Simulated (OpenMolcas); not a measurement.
**C5H12S (neopentyl mercaptan), step by step**

Wanted: the energy (HF/ANO-R1), then a single-point energy (CASSCF(2,2)/ANO-R1), then the energy (CASPT2(2,2)/ANO-R1) of C5H12S (neopentyl mercaptan). 

The calculation is run with OpenMolcas 26.06.

## Step 1: The system as given

C5H12S: 18 atoms, total charge 0, spin state singlet. SMILES: `CC(C)(C)CS`. The shape is that of a GFN2-xTB optimisation. This is one conformer, not always the lowest.

Some bond lengths: C1–C2 1.530 Å, C2–C3 1.532 Å, C2–C4 1.528 Å, C2–C5 1.533 Å, C5–S6 1.826 Å, C1–H7 1.087 Å, C1–H8 1.088 Å, C1–H9 1.089 Å, C3–H10 1.088 Å, C3–H11 1.087 Å, C3–H12 1.088 Å, C4–H13 1.088 Å, C4–H14 1.087 Å, C4–H15 1.087 Å, C5–H16 1.090 Å, C5–H17 1.090 Å. Some angles: C1–C2–C3 109.3°, C1–C2–C4 109.8°, C1–C2–C5 110.7°, C3–C2–C4 109.7°, C3–C2–C5 107.4°, C4–C2–C5 109.9°, C2–C5–S6 115.3°, C2–C1–H7 110.1°, C2–C1–H8 110.8°, C2–C1–H9 110.8°.

## Step 2: The energy at HF/ANO-R1 (sfX2C, RICD fitting) (run 1)

File coord.xyz:

```xyz
18

C     -0.645590    -1.304610    -0.257370
C      0.189590    -0.041280    -0.042770
C      1.554380    -0.429680     0.535380
C      0.381610     0.685480    -1.373510
C     -0.487420     0.891950     0.968280
S     -2.143560     1.493740     0.487780
H     -0.109120    -2.002380    -0.895860
H     -1.590570    -1.066480    -0.740710
H     -0.850300    -1.798520     0.691160
H      2.162340     0.453930     0.716540
H      2.085710    -1.073750    -0.161160
H      1.436930    -0.964740     1.475420
H      1.026020     1.552630    -1.246440
H      0.835770     0.022490    -2.105540
H     -0.575580     1.024940    -1.762300
H     -0.586720     0.410010     1.941170
H      0.100610     1.802090     1.087800
H     -2.784090     0.344180     0.682110
```

File step1.input:

```
&GATEWAY
 Coord
 coord.xyz
 Basis
 ANO-R1
 Group
 NoSym
 RICD

&SEWARD

&SCF
 PrOrbitals
 1 1
```

The run is started by

```bash
$ export MOLCAS_MEM=1860
$ pymolcas step1.input > step1.log
```

Log:

```text
--- Start Module: gateway ---
[...]
--- Stop Module: gateway /rc=_RC_ALL_IS_WELL_ ---
--- Start Module: seward ---
[...]
      Basis functions          148
--- Stop Module: seward /rc=_RC_ALL_IS_WELL_ ---
[...]
--- Start Module: scf ---
[...]
       Convergence after  11 Iterations
[...]
::    Total SCF energy                               -595.0890446157
[...]
      Total spin, S                                     0.0000000000
[...]
      Total electronic charge=   58.000000
      Total            charge=   -0.000000
[...]
      Dipole Moment (debye):
      Origin of the operator (angstrom)=   -0.5330    0.4235    0.1272
                   X=  1.0143E+00               Y= -1.2444E+00               Z=  3.0449E-01           Total=  1.6341E+00
      Quadrupole Moment (debye*angstrom):
[...]
--- Stop Module: scf /rc=_RC_ALL_IS_WELL_ ---
[...]
```

Wall time 18 s (1 thread of Arm Neoverse V1, shared host); peak memory 0.11 GiB.

## Step 3: A single-point energy at CASSCF(2,2)/ANO-R1 (sfX2C, RICD fitting) (run 2)

coord.xyz is that of step 2.

File step2.input:

```
&GATEWAY
Coord = coord.xyz
Basis = ANO-R1
Group = NoSym
RICD
&SEWARD
&RASSCF
FileOrb = $CurrDir/step1.ScfOrb
Spin = 1
Nactel = 2 0 0
Inactive = 28
Ras2 = 2
OrbListing = Nothing
OrbAppear = Compact
```

The run is started by

```bash
$ export MOLCAS_MEM=1860
$ pymolcas step2.input > step2.log
```

Log:

```text
--- Start Module: gateway ---
[...]
--- Stop Module: gateway /rc=_RC_ALL_IS_WELL_ ---
--- Start Module: seward ---
[...]
      Basis functions          148
--- Stop Module: seward /rc=_RC_ALL_IS_WELL_ ---
[...]
--- Start Module: rasscf ---
[...]
      Number of active orbitals                  2
[...]
      Spin quantum number                      0.0
[...]
      Active orbitals                            2
[...]
      Number of CSFs                             3
[...]
      Number of root(s) required                 1
[...]
      Convergence after 33 iterations
[...]
      printout of CI-coefficients larger than  0.05 for root  1
      energy=    -595.104707
      conf/sym  11     Coeff  Weight
             1  20   0.99408 0.98820
             3  02  -0.10861 0.01180
      Natural orbitals and occupation numbers for root  1
      sym 1:   1.976407   0.023593
      ************************************************************************************************************************
      *                                                    Final results                                                     *
[...]
::    RASSCF root number  1 Total energy:   -595.10470741
[...]
      Total electronic charge=   58.000000
      Total            charge=   -0.000000
[...]
      Dipole Moment (debye):
      Origin of the operator (angstrom)=   -0.5330    0.4235    0.1272
                   X=  9.3575E-01               Y= -1.2117E+00               Z=  2.9553E-01           Total=  1.5593E+00
      Quadrupole Moment (debye*angstrom):
[...]
--- Stop Module: rasscf /rc=_RC_ALL_IS_WELL_ ---
[...]
```

Wall time 43 s (1 thread of Arm Neoverse V1, shared host); peak memory 0.11 GiB.

## Step 4: A single-point energy at CASPT2(2,2)/ANO-R1 (sfX2C, RICD fitting, ipea shift 0.25 Eh, pt2 variant SS) (run 3)

coord.xyz is that of step 3.

File step3.input:

```
* C5H12S CASPT2
>>> EXPORT MOLCAS_PRINT=2
&gateway
coord
coord.xyz
basis
ANO-R1
group
NoSym
ricd
&seward
&rasscf
fileorb
$CurrDir/step2.RasOrb
spin
1
nactel
2 0 0
inactive
28
ras2
2
orblisting
Nothing
orbappear
Compact
&caspt2
imaginary
0.2
```

The run is started by

```bash
$ export MOLCAS_MEM=1860
$ pymolcas step3.input > step3.log
```

Log:

```text
--- Start Module: gateway ---
[...]
--- Stop Module: gateway /rc=_RC_ALL_IS_WELL_ ---
[...]
      Basis functions          148
[...]
--- Start Module: rasscf ---
[...]
      Number of active orbitals                  2
[...]
      Spin quantum number                      0.0
[...]
      Active orbitals                            2
[...]
      Number of CSFs                             3
[...]
      Number of root(s) required                 1
[...]
      Convergence after  4 iterations
[...]
      printout of CI-coefficients larger than  0.05 for root  1
      energy=    -595.104707
      conf/sym  11     Coeff  Weight
             1  20   0.99408 0.98820
             3  02  -0.10861 0.01180
      Natural orbitals and occupation numbers for root  1
      sym 1:   1.976408   0.023592
      ************************************************************************************************************************
      *                                                    Final results                                                     *
[...]
::    RASSCF root number  1 Total energy:   -595.10470741
[...]
      Total electronic charge=   58.000000
      Total            charge=   -0.000000
[...]
      Dipole Moment (debye):
      Origin of the operator (angstrom)=   -0.5330    0.4235    0.1272
                   X=  9.3575E-01               Y= -1.2117E+00               Z=  2.9554E-01           Total=  1.5593E+00
      Quadrupole Moment (debye*angstrom):
[...]
--- Stop Module: rasscf /rc=_RC_ALL_IS_WELL_ ---
[...]
--- Start Module: caspt2 ---
[...]
      E2 (Variational):          -0.8708046322
      Total energy:            -595.9755120415
[...]
      Reference weight:           0.76455
[...]
::    CASPT2 Root  1     Total energy:   -595.97551204
[...]
--- Stop Module: caspt2 /rc=_RC_ALL_IS_WELL_ ---
[...]
```

Run time: 23 s. Hardware: 1 thread of Arm Neoverse V1, shared host; peak memory 0.19 GiB.

## Step 5: What came out

| quantity | value |
| --- | --- |
| run 1, HF/ANO-R1: total energy | -595.08904 Eh |
| run 1, HF/ANO-R1: dipole moment | 1.63 D |
| run 1, HF/ANO-R1: HOMO energy | -9.40 eV |
| run 1, HF/ANO-R1: LUMO energy | 3.32 eV |
| run 1, HF/ANO-R1: HOMO–LUMO gap | 12.72 eV |
| run 2, CASSCF(2,2)/ANO-R1: total energy | -595.10471 Eh |
| run 2, CASSCF(2,2)/ANO-R1: dipole moment (CASSCF density) | 1.56 D |
| run 3, CASPT2(2,2)/ANO-R1: total energy | -595.97551 Eh |
| run 3, CASPT2(2,2)/ANO-R1: dipole moment (CASSCF density) | 1.56 D |

In words: Mulliken charges (run 1, HF/ANO-R1) run from -0.15 on S6 to +0.10 on C2. Mulliken charges (run 2, CASSCF(2,2)/ANO-R1) run from -0.15 on S6 to +0.09 on C2. Mulliken charges (run 3, CASPT2(2,2)/ANO-R1) of the CASSCF density run from -0.15 on S6 to +0.09 on C2; they depend strongly on the basis.
